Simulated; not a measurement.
The same path of H3P + H4OSi (10 atoms, charge 0, multiplicity 1) was run twice with different band settings. Lost on the way: Si1–H2, P7–H10. Made: Si1–P7, H2–H10.

Level of theory: RKS BHLYP-D4/def2-SVP.

Relaxed end points:

```xyz
10
Properties=species:S:1:pos:R:3
Si -0.325 0.231 -0.132
H -0.239 0.393 1.340
H 1.024 0.261 -0.725
H -1.125 1.359 -0.669
O -0.994 -1.228 -0.544
H -1.862 -1.449 -0.219
P 1.891 -2.906 1.394
H 0.702 -2.708 0.650
H 2.693 -2.179 0.479
H 1.665 -1.789 2.237
```

```xyz
10
Properties=species:S:1:pos:R:3
Si 0.294 -0.425 -0.604
H -0.031 -0.064 3.002
H 0.874 0.216 -1.798
H -0.082 0.608 0.392
O -1.034 -1.260 -1.133
H -1.558 -1.742 -0.501
P 1.899 -1.692 0.357
H 1.016 -2.345 1.254
H 1.842 -2.711 -0.626
H 0.211 -0.602 3.471
```

Common settings: climbing image yes; spring 5.0 eV/Å²; optimiser quadratic models (default); start path through a guess of the saddle point; force threshold 0.03 eV/Å; iteration limit 60; end points relaxed.

| run | movable images |
| --- | --- |
| 1 | 5 |
| 2 | 1 |

(1) What does each run give, and how far can it be trusted?

Results:

(1) Run 1: converged after 31 iterations, highest image 2.980 eV above the first end. The profile has 2 maxima (images 1, 3) with wells between them (image 2): this band takes more than one step, which may be the mechanism or a detour left from its start path. A structure lower than the last end lies on the path between it and the top, so the climb from that side starts below the end, which may itself be a saddle point or a shallow side well. Neighbouring images differ by up to 3.0 eV, so the band resolves the path poorly. A vibrational analysis at the climbing image gives one clearly imaginary mode, 1384i cm⁻¹: a first-order saddle point.
Run 2: converged after 50 iterations, highest image 0.219 eV above the first end. The order of the stationary point at the top wasn't checked. A band with more images between the same ends climbed to 2.98 eV, so this one has probably stepped over the top. So few images can step over the top or miss a turn of the path.
The orbitals stay closed-shell, which can raise the energy where a bond breaks towards radicals; this wasn't checked here.

Wall time of the runs: BHLYP-D4/def2-SVP relaxation (2 runs, 10 atoms), 16 to 29 s each; BHLYP-D4/def2-SVP vibrational analysis, 66 s; BHLYP-D4/def2-SVP path search (2 runs, 10 atoms), 77 s to 3.8 min each. They ran on 2 threads of Arm Neoverse V1. Launch command: `dft run input.yaml --threads 2 --pin off --max-ram 3072MiB --backend cpu --events-out ev --progress --plain --runs-dir out`. This isn't a like-for-like benchmark. The hosts were shared, and the program was a development build.
